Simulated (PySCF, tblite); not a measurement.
# C3H11F2N, a solvent cluster: infrared bands, interaction energy, NMR shifts and electronic excitations, part 2 of 3

tblite 0.8.0 and PySCF 2.14.0. Atoms count from 0, parts from 1. Earlier steps stand in the parts before.

## Step 5: Shielding tensors: PBE0/pcSseg-1

The job: settings as JSON, then the geometry in Å.

```
{"job": {"kind": "nmr", "xc": "PBE0", "basis": "pcSseg-1"}, "charge": 0, "multiplicity": 1, "parts": [{"atoms": "0-12", "charge": 0, "multiplicity": 1}, {"atoms": "13-14", "charge": 0, "multiplicity": 1}, {"atoms": "15-16", "charge": 0, "multiplicity": 1}]}
C     -0.249494     1.379779     0.243894
C      0.064176     0.034705    -0.401972
C     -0.499101    -1.125186     0.417725
N      1.521923    -0.072994    -0.554449
H      0.226039     1.449129     1.219562
H      0.117323     2.192503    -0.376547
H     -1.321350     1.499256     0.368836
H     -0.365216     0.006193    -1.410428
H     -1.579277    -1.043096     0.497773
H     -0.077477    -1.117524     1.421713
H     -0.264480    -2.079461    -0.051699
H      1.786142    -0.923230    -1.042362
H      1.967475    -0.070495     0.362268
F      2.559942     1.937501    -1.462754
H      2.066271     1.052951    -1.158288
F      3.344467     1.873776     0.904760
H      3.216553     2.155184     0.003432
```

Level: GIAO PBE0/pcSseg-1 NMR shielding, non-relativistic, gas phase.

The log of the run:

```text
coarse grid: 13312 points
cycle   1  E = -374.8249628131  dE =  1.424e-01  |g| = 7.841e-01  |ddm| = 3.119e+00
cycle   2  E = -374.7793405799  dE =  4.562e-02  |g| = 1.006e+00  |ddm| = 1.102e+00
cycle   3  E = -374.9298128252  dE = -1.505e-01  |g| = 7.086e-02  |ddm| = 6.018e-01
cycle   4  E = -374.9304916855  dE = -6.789e-04  |g| = 3.725e-02  |ddm| = 6.230e-02
cycle   5  E = -374.9307314811  dE = -2.398e-04  |g| = 5.653e-03  |ddm| = 2.460e-02
cycle   6  E = -374.9307361075  dE = -4.626e-06  |g| = 2.084e-03  |ddm| = 4.840e-03
final grid: 126920 points
cycle   7  E = -374.9754932661  dE = -6.699e-05  |g| = 9.542e-03  |ddm| = 2.921e-02
cycle   8  E = -374.9754801426  dE =  1.312e-05  |g| = 1.291e-02  |ddm| = 1.502e-02
cycle   9  E = -374.9755115248  dE = -3.138e-05  |g| = 1.023e-03  |ddm| = 8.407e-03
cycle  10  E = -374.9755116954  dE = -1.705e-07  |g| = 2.735e-04  |ddm| = 7.654e-04
cycle  11  E = -374.9755117089  dE = -1.358e-08  |g| = 4.451e-05  |ddm| = 2.242e-04
cycle  12  E = -374.9755117093  dE = -3.496e-10  |g| = 1.780e-05  |ddm| = 4.815e-05
converged SCF energy = -374.9755117093

GIAO shielding tensors (ppm)
atom      isotropic    diamagn.    paramagn.     s11        s22        s33       span
  0 C      163.704     248.946     -85.243    149.359    155.732    186.021     36.662
  1 C      140.836     245.807    -104.971    125.077    138.503    158.929     33.852
  2 C      158.221     249.093     -90.872    140.032    147.728    186.903     46.871
  3 N      193.937     320.789    -126.852    177.172    188.683    215.955     38.782
  4 H       30.682      31.498      -0.816     27.777     29.093     35.176      7.399
  5 H       29.761      30.233      -0.472     25.003     28.688     35.592     10.589
  6 H       30.671      30.810      -0.140     26.143     28.381     37.488     11.345
  7 H       28.781      31.976      -3.195     25.618     27.084     33.640      8.022
  8 H       30.391      30.865      -0.474     25.998     27.876     37.298     11.300
  9 H       30.739      31.501      -0.762     27.669     29.199     35.349      7.679
 10 H       30.463      31.000      -0.537     26.514     27.974     36.901     10.387
 11 H       29.906      32.009      -2.104     23.713     27.074     38.930     15.217
 12 H       29.624      33.058      -3.434     25.494     26.557     36.821     11.326
 13 F      357.090     475.713    -118.623    286.264    305.496    479.511    193.247
 14 H       15.123      19.165      -4.043     -0.963     -0.185     46.516     47.479
 15 F      408.312     470.640     -62.329    350.341    377.411    497.182    146.841
 16 H       23.915      27.602      -3.687     10.943     15.938     44.865     33.922

== part 1 alone, relaxed ==
coarse grid: 9904 points
cycle   1  E = -174.1826020835  dE =  1.941e-01  |g| = 4.369e-01  |ddm| = 2.863e+00
cycle   2  E = -174.1718248161  dE =  1.078e-02  |g| = 4.999e-01  |ddm| = 7.986e-01
cycle   3  E = -174.2303246778  dE = -5.850e-02  |g| = 3.925e-02  |ddm| = 4.260e-01
cycle   4  E = -174.2305690879  dE = -2.444e-04  |g| = 1.839e-02  |ddm| = 4.082e-02
cycle   5  E = -174.2306413809  dE = -7.229e-05  |g| = 3.649e-03  |ddm| = 1.588e-02
cycle   6  E = -174.2306442230  dE = -2.842e-06  |g| = 7.460e-04  |ddm| = 3.665e-03
final grid: 92968 points
cycle   7  E = -174.2522130419  dE = -2.834e-05  |g| = 8.569e-03  |ddm| = 2.176e-02
cycle   8  E = -174.2522063065  dE =  6.735e-06  |g| = 1.013e-02  |ddm| = 1.549e-02
cycle   9  E = -174.2522315047  dE = -2.520e-05  |g| = 4.144e-04  |ddm| = 8.378e-03
cycle  10  E = -174.2522315356  dE = -3.091e-08  |g| = 1.813e-04  |ddm| = 4.506e-04
cycle  11  E = -174.2522315428  dE = -7.203e-09  |g| = 3.372e-05  |ddm| = 1.542e-04
cycle  12  E = -174.2522315430  dE = -2.160e-10  |g| = 1.299e-05  |ddm| = 3.704e-05
converged SCF energy = -174.2522315430

GIAO shielding tensors (ppm)
atom      isotropic    diamagn.    paramagn.     s11        s22        s33       span
  0 C      160.427     247.289     -86.862    143.161    150.574    187.547     44.385
  1 C      139.023     243.227    -104.204    122.662    137.280    157.126     34.464
  2 C      154.716     248.922     -94.205    136.333    141.885    185.931     49.598
  3 N      206.006     315.984    -109.978    173.697    202.071    242.249     68.552
  4 H       31.025      30.836       0.189     28.165     29.458     35.452      7.287
  5 H       30.188      29.468       0.720     26.302     27.644     36.617     10.316
  6 H       30.611      30.176       0.435     26.595     28.277     36.962     10.367
  7 H       28.823      31.041      -2.218     25.700     27.062     33.707      8.007
  8 H       30.460      30.719      -0.259     26.209     28.168     37.004     10.794
  9 H       31.030      31.294      -0.264     28.524     29.426     35.139      6.615
 10 H       30.548      30.841      -0.293     27.156     28.156     36.330      9.174
 11 H       30.909      31.985      -1.076     24.472     27.884     40.370     15.898
 12 H       31.554      32.681      -1.126     26.096     29.826     38.741     12.645

== part 2 alone, relaxed ==
coarse grid: 1712 points
cycle   1  E = -100.2866254133  dE = -4.704e-02  |g| = 4.925e-01  |ddm| = 8.624e-01
cycle   2  E = -100.2714691293  dE =  1.516e-02  |g| = 6.275e-01  |ddm| = 4.911e-01
cycle   3  E = -100.3250673933  dE = -5.360e-02  |g| = 1.864e-02  |ddm| = 2.541e-01
cycle   4  E = -100.3251176620  dE = -5.027e-05  |g| = 3.379e-03  |ddm| = 8.876e-03
cycle   5  E = -100.3251190691  dE = -1.407e-06  |g| = 6.973e-05  |ddm| = 1.263e-03
final grid: 16976 points
cycle   6  E = -100.3344747638  dE = -9.119e-06  |g| = 2.983e-03  |ddm| = 6.104e-03
cycle   7  E = -100.3344741974  dE =  5.665e-07  |g| = 3.669e-03  |ddm| = 2.591e-03
cycle   8  E = -100.3344759539  dE = -1.757e-06  |g| = 3.106e-05  |ddm| = 1.414e-03
cycle   9  E = -100.3344759541  dE = -1.840e-10  |g| = 6.215e-06  |ddm| = 2.096e-05
converged SCF energy = -100.3344759541

GIAO shielding tensors (ppm)
atom      isotropic    diamagn.    paramagn.     s11        s22        s33       span
  0 F      404.798     465.023     -60.225    366.134    366.134    482.126    115.992
  1 H       28.811      28.843      -0.032     21.748     21.748     42.938     21.189
```

Wall time 19 s (1 thread of Intel Xeon 6975P-C, shared host); peak memory 0.74 GiB.

The references, computed at this level on geometries of the same kind, shield at (ppm): 1H TMS 31.72, 13C TMS 186.9, 19F CFCl3 170.9, 15N NH3 267.7. Their shielding less the atom's gives the shift. The references are single molecules in the gas phase, so shifts against H2O, NH3, PH3, H3PO4 or CFCl3 are not on the usual liquid scales and can be off by tens of ppm.

| atoms | environment | σ (ppm) | δ (ppm) |
| --- | --- | --- | --- |
| C1 | carbon bonded to 2 C, N, H | 140.8 | 46.1 |
| C2 | carbon bonded to C, 3 H | 158.2 | 28.7 |
| C0 | carbon bonded to C, 3 H | 163.7 | 23.2 |
| H14 | hydrogen on a fluorine | 15.12 | 16.59 |
| H16 | hydrogen on a fluorine | 23.92 | 7.80 |
| H7 | hydrogen on a carbon bonded to 2 C, N | 28.78 | 2.94 |
| H12 | hydrogen on a nitrogen bonded to C | 29.62 | 2.09 |
| H5 | hydrogen on a carbon bonded to C | 29.76 | 1.96 |
| H11 | hydrogen on a nitrogen bonded to C | 29.91 | 1.81 |
| H8 | hydrogen on a carbon bonded to C | 30.39 | 1.33 |
| H10 | hydrogen on a carbon bonded to C | 30.46 | 1.25 |
| H6 | hydrogen on a carbon bonded to C | 30.67 | 1.05 |
| H4 | hydrogen on a carbon bonded to C | 30.68 | 1.04 |
| H9 | hydrogen on a carbon bonded to C | 30.74 | 0.98 |
| N3 | nitrogen bonded to C, 2 H | 193.9 | 73.8 |
| F13 | fluorine bonded to H | 357.1 | -186.1 |
| F15 | fluorine bonded to H | 408.3 | -237.4 |

The run also stored atomic charges by several schemes (e):

| atoms | Mulliken | IAO | Hirshfeld | ESP fit |
| --- | --- | --- | --- | --- |
| C0 | -0.23 | -0.43 | -0.12 | -0.60 |
| C1 | -0.22 | 0.01 | 0.04 | 0.54 |
| C2 | -0.22 | -0.43 | -0.12 | -0.67 |
| N3 | -0.45 | -0.45 | -0.11 | -0.64 |
| F13 | -0.47 | -0.53 | -0.27 | -0.49 |
| F15 | -0.37 | -0.51 | -0.26 | -0.47 |

Mayer bond orders: C0–C1 1.03, C1–C2 1.03, C1–N3 0.93.

Against the parts alone, each relaxed by itself:

| atom | σ alone (ppm) | σ in the cluster | shift on binding (ppm) |
| --- | --- | --- | --- |
| F13 | 404.80 | 357.09 | +47.71 |
| N3 | 206.01 | 193.94 | +12.07 |
| F15 | 404.80 | 408.31 | -3.51 |
| C2 | 154.72 | 158.22 | -3.50 |
| C0 | 160.43 | 163.70 | -3.28 |
| H14 | 28.81 | 15.12 | +13.69 |
| H16 | 28.81 | 23.92 | +4.90 |
| H12 | 31.55 | 29.62 | +1.93 |
| H11 | 30.91 | 29.91 | +1.00 |

## Step 6: Interaction energy: revPBE-D3(BJ)/def2-SVPD

The job, as its differences from that of step 5:

```diff
@@ -1,2 +1,2 @@
-{"job": {"kind": "nmr", "xc": "PBE0", "basis": "pcSseg-1"}, "charge": 0, "multiplicity": 1, "parts": [{"atoms": "0-12", "charge": 0, "multiplicity": 1}, {"atoms": "13-14", "charge": 0, "multiplicity": 1}, {"atoms": "15-16", "charge": 0, "multiplicity": 1}]}
+{"job": {"kind": "inter", "xc": "revPBE", "basis": "def2-SVPD", "disp": "d3bj"}, "charge": 0, "multiplicity": 1, "parts": [{"atoms": "0-12", "charge": 0, "multiplicity": 1}, {"atoms": "13-14", "charge": 0, "multiplicity": 1}, {"atoms": "15-16", "charge": 0, "multiplicity": 1}]}
 C     -0.249494     1.379779     0.243894
```

Level: revPBE-D3(BJ)/def2-SVPD interaction energy, counterpoise and uncorrected, gas phase.

The log of the run:

```text
part 1, own basis, geometry of the cluster
coarse grid: 9904 points
cycle   1  E = -174.2075228961  dE =  6.422e-02  |g| = 5.619e-01  |ddm| = 4.911e+00
cycle   2  E = -174.0544845011  dE =  1.530e-01  |g| = 9.544e-01  |ddm| = 7.848e+00
cycle   3  E = -174.2916590885  dE = -2.372e-01  |g| = 1.030e-01  |ddm| = 6.349e+00
cycle   4  E = -174.2938795013  dE = -2.220e-03  |g| = 3.549e-02  |ddm| = 3.606e-01
cycle   5  E = -174.2941549747  dE = -2.755e-04  |g| = 8.441e-03  |ddm| = 1.371e-01
cycle   6  E = -174.2941697135  dE = -1.474e-05  |g| = 3.252e-03  |ddm| = 3.092e-02
cycle   7  E = -174.2941721190  dE = -2.405e-06  |g| = 5.556e-04  |ddm| = 4.562e-03
final grid: 92968 points
cycle   8  E = -174.3176042310  dE = -4.151e-05  |g| = 1.291e-02  |ddm| = 1.563e-01
cycle   9  E = -174.3175324166  dE =  7.181e-05  |g| = 2.118e-02  |ddm| = 1.091e-01
cycle  10  E = -174.3176465083  dE = -1.141e-04  |g| = 1.524e-03  |ddm| = 7.481e-02
cycle  11  E = -174.3176470088  dE = -5.005e-07  |g| = 4.222e-04  |ddm| = 5.701e-03
cycle  12  E = -174.3176470502  dE = -4.143e-08  |g| = 6.947e-05  |ddm| = 1.347e-03
cycle  13  E = -174.3176470511  dE = -8.976e-10  |g| = 3.115e-05  |ddm| = 2.554e-04
converged SCF energy = -174.3176470511

part 2, own basis, geometry of the cluster
coarse grid: 1712 points
cycle   1  E = -100.2691171536  dE = -6.235e-02  |g| = 4.718e-01  |ddm| = 9.005e-01
cycle   2  E = -100.0825259176  dE =  1.866e-01  |g| = 1.145e+00  |ddm| = 8.682e-01
cycle   3  E = -100.3128394943  dE = -2.303e-01  |g| = 2.636e-02  |ddm| = 5.835e-01
cycle   4  E = -100.3129628328  dE = -1.233e-04  |g| = 8.867e-03  |ddm| = 2.278e-02
cycle   5  E = -100.3129747632  dE = -1.193e-05  |g| = 1.533e-03  |ddm| = 4.800e-03
cycle   6  E = -100.3129751844  dE = -4.211e-07  |g| = 2.284e-05  |ddm| = 1.056e-03
final grid: 16976 points
cycle   7  E = -100.3320019903  dE = -1.266e-05  |g| = 1.222e-03  |ddm| = 1.009e-02
cycle   8  E = -100.3320015365  dE =  4.538e-07  |g| = 2.059e-03  |ddm| = 1.668e-03
cycle   9  E = -100.3320022529  dE = -7.164e-07  |g| = 3.077e-04  |ddm| = 1.191e-03
cycle  10  E = -100.3320022680  dE = -1.510e-08  |g| = 1.828e-05  |ddm| = 1.629e-04
cycle  11  E = -100.3320022681  dE = -5.620e-11  |g| = 3.032e-06  |ddm| = 9.640e-06
converged SCF energy = -100.3320022681

part 3, own basis, geometry of the cluster
coarse grid: 1712 points
cycle   1  E = -100.2879541346  dE = -2.193e-02  |g| = 4.626e-01  |ddm| = 9.783e-01
cycle   2  E = -100.1633913522  dE =  1.246e-01  |g| = 9.879e-01  |ddm| = 7.818e-01
cycle   3  E = -100.3266934913  dE = -1.633e-01  |g| = 2.391e-02  |ddm| = 5.116e-01
cycle   4  E = -100.3267952275  dE = -1.017e-04  |g| = 6.388e-03  |ddm| = 1.998e-02
cycle   5  E = -100.3268013452  dE = -6.118e-06  |g| = 1.017e-03  |ddm| = 3.678e-03
final grid: 16976 points
cycle   6  E = -100.3434946699  dE = -1.700e-05  |g| = 3.715e-03  |ddm| = 1.650e-02
cycle   7  E = -100.3434888689  dE =  5.801e-06  |g| = 7.114e-03  |ddm| = 5.635e-03
cycle   8  E = -100.3434971774  dE = -8.308e-06  |g| = 1.280e-04  |ddm| = 3.674e-03
cycle   9  E = -100.3434971823  dE = -4.924e-09  |g| = 1.496e-05  |ddm| = 1.511e-04
cycle  10  E = -100.3434971823  dE = -4.187e-11  |g| = 3.437e-06  |ddm| = 1.371e-05
converged SCF energy = -100.3434971823

part 1, own basis, relaxed alone
coarse grid: 9904 points
cycle   1  E = -174.2092163129  dE =  7.258e-02  |g| = 5.612e-01  |ddm| = 4.908e+00
cycle   2  E = -174.0586278825  dE =  1.506e-01  |g| = 9.488e-01  |ddm| = 7.589e+00
cycle   3  E = -174.2933357606  dE = -2.347e-01  |g| = 9.952e-02  |ddm| = 6.090e+00
cycle   4  E = -174.2953864665  dE = -2.051e-03  |g| = 3.551e-02  |ddm| = 3.444e-01
cycle   5  E = -174.2956645785  dE = -2.781e-04  |g| = 8.077e-03  |ddm| = 1.302e-01
cycle   6  E = -174.2956780882  dE = -1.351e-05  |g| = 3.133e-03  |ddm| = 3.012e-02
cycle   7  E = -174.2956803176  dE = -2.229e-06  |g| = 5.511e-04  |ddm| = 4.515e-03
final grid: 92968 points
cycle   8  E = -174.3179469857  dE = -3.628e-05  |g| = 1.274e-02  |ddm| = 1.696e-01
cycle   9  E = -174.3178798348  dE =  6.715e-05  |g| = 2.055e-02  |ddm| = 9.882e-02
cycle  10  E = -174.3179884614  dE = -1.086e-04  |g| = 1.417e-03  |ddm| = 6.800e-02
cycle  11  E = -174.3179888939  dE = -4.325e-07  |g| = 4.104e-04  |ddm| = 5.403e-03
cycle  12  E = -174.3179889330  dE = -3.909e-08  |g| = 6.670e-05  |ddm| = 1.263e-03
cycle  13  E = -174.3179889338  dE = -8.719e-10  |g| = 2.751e-05  |ddm| = 2.620e-04
converged SCF energy = -174.3179889338

part 2, own basis, relaxed alone
coarse grid: 1712 points
cycle   1  E = -100.2899524480  dE = -1.119e-02  |g| = 4.631e-01  |ddm| = 9.975e-01
cycle   2  E = -100.1730844173  dE =  1.169e-01  |g| = 9.668e-01  |ddm| = 7.714e-01
cycle   3  E = -100.3281856294  dE = -1.551e-01  |g| = 2.322e-02  |ddm| = 5.026e-01
cycle   4  E = -100.3282816102  dE = -9.598e-05  |g| = 6.018e-03  |ddm| = 1.934e-02
cycle   5  E = -100.3282870200  dE = -5.410e-06  |g| = 9.609e-04  |ddm| = 3.503e-03
final grid: 16976 points
cycle   6  E = -100.3438934101  dE = -1.377e-05  |g| = 5.346e-03  |ddm| = 1.705e-02
cycle   7  E = -100.3438821391  dE =  1.127e-05  |g| = 9.985e-03  |ddm| = 7.870e-03
cycle   8  E = -100.3438983231  dE = -1.618e-05  |g| = 1.577e-04  |ddm| = 5.183e-03
cycle   9  E = -100.3438983286  dE = -5.512e-09  |g| = 2.335e-06  |ddm| = 1.494e-04
cycle  10  E = -100.3438983286  dE = -8.669e-13  |g| = 6.760e-07  |ddm| = 2.672e-06
converged SCF energy = -100.3438983286

part 3, own basis, relaxed alone: E = -100.3438983286 (as before)

cluster
final grid: 126920 points
cycle   1  E = -375.0385877179  dE = -8.323e-02  |g| = 1.489e-01  |ddm| = 4.727e+00
cycle   2  E = -375.0380246216  dE =  5.631e-04  |g| = 1.697e-01  |ddm| = 5.446e-01
cycle   3  E = -375.0433048435  dE = -5.280e-03  |g| = 5.149e-02  |ddm| = 2.533e-01
cycle   4  E = -375.0437947632  dE = -4.899e-04  |g| = 8.590e-03  |ddm| = 5.246e-02
cycle   5  E = -375.0438071670  dE = -1.240e-05  |g| = 4.000e-03  |ddm| = 1.568e-02
cycle   6  E = -375.0438105921  dE = -3.425e-06  |g| = 6.167e-04  |ddm| = 5.008e-03
cycle   7  E = -375.0438106512  dE = -5.911e-08  |g| = 3.097e-04  |ddm| = 1.082e-03
cycle   8  E = -375.0438106679  dE = -1.674e-08  |g| = 5.972e-05  |ddm| = 2.923e-04
cycle   9  E = -375.0438106687  dE = -7.320e-10  |g| = 1.323e-05  |ddm| = 1.034e-04
converged SCF energy = -375.0438106687

part 1 in the basis of the cluster
final grid: 126920 points
cycle   1  E = -174.3189927537  dE = -1.351e-03  |g| = 2.216e-03  |ddm| = 3.845e+00
cycle   2  E = -174.3189916450  dE =  1.109e-06  |g| = 3.384e-03  |ddm| = 3.013e-02
cycle   3  E = -174.3189940905  dE = -2.445e-06  |g| = 4.771e-04  |ddm| = 5.122e-03
cycle   4  E = -174.3189941370  dE = -4.657e-08  |g| = 1.454e-04  |ddm| = 1.272e-03
cycle   5  E = -174.3189941424  dE = -5.345e-09  |g| = 4.040e-05  |ddm| = 3.781e-04
cycle   6  E = -174.3189941428  dE = -3.911e-10  |g| = 9.991e-06  |ddm| = 6.794e-05
converged SCF energy = -174.3189941428

part 2 in the basis of the cluster
final grid: 126920 points
cycle   1  E = -100.3332839707  dE = -1.286e-03  |g| = 1.487e-03  |ddm| = 9.554e-01
cycle   2  E = -100.3332839769  dE = -6.203e-09  |g| = 1.336e-03  |ddm| = 1.044e-02
cycle   3  E = -100.3332841380  dE = -1.611e-07  |g| = 8.787e-04  |ddm| = 1.382e-03
cycle   4  E = -100.3332842686  dE = -1.306e-07  |g| = 2.949e-05  |ddm| = 6.193e-04
cycle   5  E = -100.3332842688  dE = -1.377e-10  |g| = 4.846e-06  |ddm| = 2.498e-05
converged SCF energy = -100.3332842688

part 3 in the basis of the cluster
final grid: 126920 points
cycle   1  E = -100.3442288368  dE = -7.396e-04  |g| = 6.833e-04  |ddm| = 7.075e-01
cycle   2  E = -100.3442288717  dE = -3.490e-08  |g| = 4.909e-04  |ddm| = 4.129e-03
cycle   3  E = -100.3442288881  dE = -1.641e-08  |g| = 3.655e-04  |ddm| = 4.915e-04
cycle   4  E = -100.3442289098  dE = -2.174e-08  |g| = 1.713e-05  |ddm| = 2.476e-04
cycle   5  E = -100.3442289099  dE = -4.340e-11  |g| = 1.447e-06  |ddm| = 1.425e-05
converged SCF energy = -100.3442289099

Interaction energy (kcal/mol)
  counterpoise      -34.296
  uncorrected       -36.416
  dispersion part    -4.613
  deformation         7.937
  binding           -26.360

Decomposition of the uncorrected value (kcal/mol)
  electrostatic     -57.026
  Pauli              80.727
  orbital           -55.505
  dispersion         -4.613

Charge of each part in the cluster: 0.139 -0.093 -0.047
```

Run time: 46 s. Hardware: 1 thread of Intel Xeon 6975P-C, shared host; peak memory 0.6 GiB.

In short: -34.30 kcal/mol with counterpoise, basis-set superposition error 2.12.

[end of part 2 of 3]
